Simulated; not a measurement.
in.yaml

```yaml
crystal:
  periodic: [false, false, false]
  atoms:
    - {symbol: Co, position_ang: [0.001614, 0.002348, 0.403058]}
    - {symbol: C, position_ang: [-0.001519, -0.013795, -1.497539]}
    - {symbol: H, position_ang: [1.084222, 0.045502, -1.893314]}
    - {symbol: H, position_ang: [-0.559037, 0.878439, -1.888398]}
    - {symbol: H, position_ang: [-0.601444, -0.896847, -1.939887]}
basis:
  gaussian: {orbitals: def2-SVP}
magnetization: {spin_polarized: false}
correlation: {method: ccsdt_q, electrons: outside_noble_gas}
```

```sh
$ dft run in.yaml --threads 1 --pin off --events-out ev --progress --plain --max-ram 2393MiB
```

Log:

```
1132 factors; integrals over basis functions are off by at most 2.2e-7 eV
mean field evaluation 1: about -38634.4788 eV, gradient 1.0e2 eV
mean field evaluation 2: about -38634.5440 eV, gradient 1.0e2 eV
mean field evaluation 4: about -38650.4334 eV, gradient 3.0e1 eV
mean field evaluation 8: about -38655.2338 eV, gradient 3.9e-1 eV
mean field evaluation 16: about -38655.2445 eV, gradient 2.5e-2 eV
mean field evaluation 32: about -38655.3160 eV, gradient 3.5e0 eV
mean field evaluation 64: about -38655.0034 eV, gradient 3.5e0 eV
mean field evaluation 96: about -38655.2439 eV, gradient 2.2e0 eV
mean field evaluation 128: about -38655.7631 eV, gradient 3.5e0 eV
mean field evaluation 160: about -38655.9243 eV, gradient 2.5e-4 eV
...
mean field -38655.92431485 eV, -1420.5790166441 hartree, gradient 1.4e-10 eV, S^2 0.000000; 15 other end points of the search recorded, 0 dependent functions left out; unrestricted orbitals would lower it
...
determinant -38655.92431485 eV, -1420.5790166441 hartree, with singles and doubles -38667.18147411 eV, -1420.9927096167 hartree
determinant -38655.92428892 eV, -1420.5790156914 hartree, with singles and doubles -38667.18145303 eV, -1420.9927088417 hartree
determinant -38655.92427790 eV, -1420.5790152863 hartree, with singles and doubles -38667.18136096 eV, -1420.9927054585 hartree
determinant -38655.92422559 eV, -1420.5790133639 hartree, with singles and doubles -38667.18134142 eV, -1420.9927047403 hartree
determinant -38655.92419643 eV, -1420.5790122924 hartree, with singles and doubles -38667.18118228 eV, -1420.9926988921 hartree
determinant -38655.92431485 eV, -1420.5790166441 hartree, with singles and doubles -38667.23618180 eV, -1420.9947200872 hartree
determinant -38655.92428892 eV, -1420.5790156914 hartree, with singles and doubles -38667.23599065 eV, -1420.9947130624 hartree
determinant -38655.92427790 eV, -1420.5790152863 hartree, with singles and doubles -38667.23401623 eV, -1420.9946405039 hartree
determinant -38655.92422559 eV, -1420.5790133639 hartree, with singles and doubles -38667.23575722 eV, -1420.9947044839 hartree
determinant -38655.92419643 eV, -1420.5790122924 hartree, with singles and doubles -38667.22295132 eV, -1420.9942338761 hartree
unrestricted determinant -38658.64763300 eV, -1420.6790967401 hartree, S^2 1.9271
10 core orbitals not correlated: weight in the atoms' cores, before any rotation towards them, 1.000 or more for the frozen orbitals, at most 0.000 for the correlated occupied ones
reference -38655.92431485 eV, -1420.5790166441 hartree; 8, 8 occupied and 42, 42 virtual orbitals, 1132 factors
second order -10.94113434 eV of doubles, -0.00000000 eV of singles
...
cycle 105  -12.03245156 eV  change    4.8e-6 eV  update   2.9e-6
cycle 106  -12.03244865 eV  change    2.9e-6 eV  update   2.9e-6
cycle 107  -12.03244894 eV  change   -2.9e-7 eV  update   2.9e-6
cycle   1  -12.03245014 eV  update   2.4e-6
cycle   2  -12.03245047 eV  change   -3.3e-7 eV  update   2.2e-6
cycle   3  -12.03245074 eV  change   -2.7e-7 eV  update   2.1e-6
cycle   4  -12.03245004 eV  change    7.0e-7 eV  update   1.6e-6
cycle   5  -12.03244890 eV  change    1.1e-6 eV  update   1.4e-6
cycle   6  -12.03244840 eV  change    5.1e-7 eV  update   1.4e-6
cycle   7  -12.03244771 eV  change    6.9e-7 eV  update   1.4e-6
perturbative correction -0.08743430 eV, -0.0032131514 hartree
Total energy: -38668.04419686 eV, -1421.0244140928 hartree
```

The T1 diagnostic is 0.032.

Ran on 1 thread of Arm Neoverse V1, shared host: 8.9 min wall, 1.5 GiB peak host memory.
